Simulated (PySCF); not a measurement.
## Building multiplets from coupling constants

Geometry:
```tsv
atom	x (Å)	y (Å)	z (Å)
F1	1.067	-0.676	1.440
C2	0.783	-0.182	0.200
C3	-0.498	-0.590	-0.424
C4	-0.307	0.817	0.091
H5	1.679	-0.082	-0.402
H6	-0.521	-0.764	-1.493
H7	-1.132	-1.242	0.162
H8	-0.195	1.629	-0.616
H9	-0.819	1.074	1.010
```

- spin–spin couplings from B3LYP/pcJ-2
- B97-2/pcSseg-2 with gauge-including orbitals
- geometry: PBE0-D3(BJ)/def2-TZVP
- run in PySCF 2.14.0 with density-fitted response routines
- one averaged value for each set of equivalent atoms, one conformer, non-relativistic, in vacuum

References, each an isolated molecule treated in the same way: 1H against TMS; 19F vs CFCl3.

Spectrometer: 800 MHz for 1H. First-order analysis; couplings under 1 Hz (under 4 Hz in carbon signals) are ignored, and nearly equal couplings are merged; the smaller ones broaden or split the lines further.

(1) What pattern does H5 show (1H)?

(2) What pattern does F1 show (19F)?

Results:

(1) A doublet of triplets of triplets at δ 4.43: 72.3 Hz to F1 (1 × 19F, 2 bonds away), 7.2 Hz to H6/H8 (2 × 1H, 3 bonds away), 2.7 Hz to H7/H9 (2 × 1H, 3 bonds away). Lines in Hz from the centre (relative intensity): +46.0 (1), +43.4 (2), +40.6 (1), +38.9 (2), +36.1 (4), +33.5 (2), +31.6 (1), +28.9 (2), +26.2 (1), -26.2 (1), -28.9 (2), -31.6 (1), -33.5 (2), -36.1 (4), -38.9 (2), -40.6 (1), -43.4 (2), -46.0 (1). The outer lines are 92.1 Hz apart, the sum of the couplings kept, or 0.115 ppm at this field.

(2) A doublet of triplets of triplets at δ -231.9: 72.3 Hz to H5 (1 × 1H, 2 bonds away), 22.2 Hz to H7/H9 (2 × 1H, 3 bonds away), 8.7 Hz to H6/H8 (2 × 1H, 3 bonds away). Lines in Hz from the centre (relative intensity): +67.0 (1), +58.4 (2), +49.6 (1), +44.9 (2), +36.1 (4), +27.4 (2), +22.6 (1), +13.9 (2), +5.2 (1), -5.2 (1), -13.9 (2), -22.6 (1), -27.4 (2), -36.1 (4), -44.9 (2), -49.6 (1), -58.4 (2), -67.0 (1). The outer lines are 134.1 Hz apart, the sum of the couplings kept, or 0.178 ppm at this field.

Wall-clock times with 9 atoms in the input: B97-2/pcSseg-2 NMR shielding, 14 s; B3LYP/pcJ-2 indirect spin-spin coupling, 50 s. They ran on one thread of Arm Neoverse V1. The times give a sense of scale, and aren't a controlled comparison. The hosts were shared with other jobs, which can slow a run.
